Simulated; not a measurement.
The input, for the program:

```yaml
crystal:
  periodic: [false, false, false]
  atoms:
    - {symbol: Cl, position_ang: [-0.000007, -0.312331, 2.619641]}
    - {symbol: Ga, position_ang: [0.000020, -0.324448, 0.508224]}
    - {symbol: P, position_ang: [-0.000008, -0.396535, -1.626252]}
    - {symbol: H, position_ang: [-0.000004, 1.033315, -1.501613]}
basis:
  gaussian: {orbitals: cc-pVDZ}
total_charge: 1
magnetization: {spin_polarized: false, initial_magnetization: 1}
correlation: {active_space: {window: {electrons: 3, orbitals: 3}, states: [{multiplicity: 2, weights: [0]}]}}
```

```sh
$ dft run in.yaml --threads 1 --pin off --events-out ev --progress --plain --max-ram 2393MiB
```

Problem. How does this run end?

Solution. Refused. The input was made wrong on purpose (impossible set of states or weights), so the run isn't a sound calculation of what was asked.
```
Error: set 0 asks for 1 states and needs as many positive weights; it has [0.0]
```

Time and hardware: the run behind this (4 atoms in its input) lasted 0.03 s of wall time on one thread of Arm Neoverse V1. The host was shared with other jobs. The program was a development build.
